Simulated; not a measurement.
The input, for the program:

```yaml
crystal:
  periodic: [false, false, false]
  atoms:
    - {symbol: Al, position_ang: [0.000000, 0.000000, 1.184392]}
    - {symbol: Al, position_ang: [0.000000, 0.000000, -1.115620]}
    - {symbol: H, position_ang: [0.000000, 0.000000, 2.621392]}
    - {symbol: H, position_ang: [0.000000, 0.000000, -2.690163]}
basis:
  gaussian: {orbitals: def2-mTZVP}
magnetization: {spin_polarized: false, initial_magnetization: 2}
hamiltonian: {pseudopotentials: {relativity: none}}
correlation: {method: full_ci, electrons: outside_noble_gas}
```

```sh
$ dft run in.yaml --threads 1 --pin off --events-out ev --progress --plain --max-ram 2393MiB
```

Q: One thing in this input was set wrong on purpose, beside settings that are merely unusual. What is the gravest fault, and what does the program do?

A: A method name that the input doesn't accept. How the run ends: refused.
```
Error: YAML parse error: error: line 12 column 23: unknown variant `full_ci`, expected one of mp2, rpa, ccsd, ccsd_t, bccd, bccd_t, ccsdt, ccsdt_q, ccsdt_q_b, ccsdtq, fci, sc_nevpt2, fic_nevpt4_sd, fic_mrcisd_q, fic_mrcisd_q_relaxed
  --> <input>:12:23
   |
10 | magnetization: {spin_polarized: false, initial_magnetization: 2}
11 | hamiltonian: {pseudopotentials: {relativity: none}}
12 | correlation: {method: full_ci, electrons: outside_noble_gas}
   |                       ^ unknown variant `full_ci`, expected one of mp2, rpa, ccsd, ccsd_t, bccd, bccd_t, ccsdt, ccsdt_q, ccsdt_q_b, ccsdtq, fci, sc_nevpt2, fic_nevpt4_sd, fic_mrcisd_q, fic_mrcisd_q_relaxed
```

Cost: the CCSD(T)/def2-mTZVP run behind this (4 atoms in its input) lasted 0.06 s of wall time on one thread of AMD EPYC 7R43. The host was shared with other jobs. The program was a development build.
